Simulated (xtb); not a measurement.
**CH5SSi (SMILES [CH2]S[SiH3]): GFN-FF**

What is the energy change on altering one bond length of CH5SSi at GFN-FF? 

Program for the calculation: xtb 6.7.1.

11 further runs of the same task are left out: 11 set aside as unsound or not needed.

### Step 1. The molecule

CH5SSi: 8 atoms, total charge 0, spin state doublet. As SMILES, `[CH2]S[SiH3]`. The shape is that of a GFN2-xTB optimisation. This is one conformer, not always the lowest.

Bond lengths: C1–S2 1.711 Å, S2–Si3 2.169 Å, C1–H4 1.073 Å, C1–H5 1.074 Å, Si3–H6 1.457 Å, Si3–H7 1.451 Å, Si3–H8 1.457 Å. Angles: C1–S2–Si3 100.1°, S2–C1–H4 118.8°, S2–C1–H5 118.5°, S2–Si3–H6 107.2°, S2–Si3–H7 101.9°, S2–Si3–H8 107.5°, H4–C1–H5 119.8°, H6–Si3–H7 114.1°, H6–Si3–H8 111.2°, H7–Si3–H8 114.1°.

### Step 2. Energy and forces at GFN-FF

Input file coord:

```
$coord angs
    -0.7398900     0.7623400    -1.2592200  C
    -0.7635000    -0.8312500    -0.6354300  S
     0.6099700    -0.6069600     1.0282400  Si
    -0.1168900     0.9758000    -2.1059200  H
    -1.5529500     1.4202600    -1.0163000  H
     0.0524400     0.4076100     1.9137200  H
     0.6172300    -1.9446400     1.5911500  H
     1.8936000    -0.1831600     0.4837500  H
$end
```

Run with:

```sh
xtb coord --gff --chrg 0 -u 1 --grad --parallel 1 | tee run.log
```

The program printed:

```text
* xtb version 6.7.1
[...]
         ::                     SUMMARY                     ::
         :::::::::::::::::::::::::::::::::::::::::::::::::::::
         :: total energy              -0.891307419420 Eh    ::
         :: gradient norm              0.045711432429 Eh/a0 ::
         ::.................................................::
         :: bond energy               -0.942371516764 Eh    ::
         :: angle energy               0.018483369621 Eh    ::
         :: torsion energy             0.005282490024 Eh    ::
         :: repulsion energy           0.035543408131 Eh    ::
         :: electrostat energy        -0.004721285595 Eh    ::
         :: dispersion energy         -0.003486978424 Eh    ::
         :: HB energy                 -0.000000000022 Eh    ::
         :: XB energy                  0.000000000000 Eh    ::
         :: bonded atm energy         -0.000036906392 Eh    ::
         :: external energy            0.000000000000 Eh    ::
         :: add. restraining           0.000000000000 Eh    ::
         :: total charge              -0.000000000000 e     ::
[...]
molecular dipole:
                 x           y           z       tot (Debye)
 q only:        0.226       0.234       0.193       0.962
           -------------------------------------------------
          | TOTAL ENERGY               -0.891307419420 Eh   |
          | GRADIENT NORM               0.045711432429 Eh/α |
           -------------------------------------------------
########################################################################
[WARNING] Runtime exception occurred
-1- gfnff_setup: Could not read topology file.
########################################################################
[...]
```

Standard error:

```text
normal termination of xtb
```

It took 0.017 s on 1 thread of Intel Xeon 6975P-C (Granite Rapids), shared host.

### Step 3. The distorted shape, same level

Input file mol.xyz:

```xyz
8

C     -0.65626     0.61016    -1.39204
S     -0.67987    -0.98343    -0.76825
Si     0.69360    -0.75914     0.89542
H     -0.03326     0.82362    -2.23874
H     -1.46932     1.26808    -1.14912
H      0.05244     0.40761     1.91372
H      0.70086    -2.09682     1.45833
H      1.97723    -0.33534     0.35093
```

Run with:

```sh
xtb mol.xyz --uhf 1 --grad --gfnff -P 1 > xtb.out
```

The program printed:

```text
* xtb version 6.7.1
[...]
         ::                     SUMMARY                     ::
         :::::::::::::::::::::::::::::::::::::::::::::::::::::
         :: total energy              -0.879649244770 Eh    ::
         :: gradient norm              0.096257807836 Eh/a0 ::
         ::.................................................::
         :: bond energy               -0.924913157220 Eh    ::
         :: angle energy               0.015429907371 Eh    ::
         :: torsion energy             0.005282489816 Eh    ::
         :: repulsion energy           0.032828973242 Eh    ::
         :: electrostat energy        -0.004687320502 Eh    ::
         :: dispersion energy         -0.003557486462 Eh    ::
         :: HB energy                 -0.000000000023 Eh    ::
         :: XB energy                  0.000000000000 Eh    ::
         :: bonded atm energy         -0.000032650993 Eh    ::
         :: external energy            0.000000000000 Eh    ::
         :: add. restraining           0.000000000000 Eh    ::
         :: total charge              -0.000000000000 e     ::
[...]
molecular dipole:
                 x           y           z       tot (Debye)
 q only:        0.224       0.238       0.200       0.974
           -------------------------------------------------
          | TOTAL ENERGY               -0.879649244770 Eh   |
          | GRADIENT NORM               0.096257807836 Eh/α |
           -------------------------------------------------
########################################################################
[WARNING] Runtime exception occurred
-1- gfnff_setup: Could not read topology file.
########################################################################
[...]
```

Standard error:

```text
normal termination of xtb
```

Wall time 0.017 s (1 thread of Intel Xeon 6975P-C (Granite Rapids), shared host).

### Step 4. Results

At GFN-FF:

| quantity | value |
| --- | --- |
| first shape: steric energy (arbitrary zero) | -0.89131 Eh |
| first shape: dipole moment (from atomic charges) | 0.96 D |
| first shape: dispersion energy | -9.16 kJ/mol |
| first shape: largest force on an atom | 1.543 eV/Å |
| distorted shape: steric energy (arbitrary zero) | -0.87965 Eh |
| distorted shape: dipole moment (from atomic charges) | 0.97 D |
| distorted shape: dispersion energy | -9.34 kJ/mol |
| distorted shape: largest force on an atom | 3.265 eV/Å |
| energy change with the Si3–H6 bond stretched from 1.457 to 1.676 Å | 0.317 eV |

What this shows: With the Si3–H6 bond stretched from 1.457 to 1.676 Å the energy rises by 0.32 eV (7.3 kcal/mol). The first shape isn't relaxed at this level, so the change isn't measured from a minimum. The largest force (first shape) is 1.54 eV/Å: the shape isn't a stationary point for this species at this level.
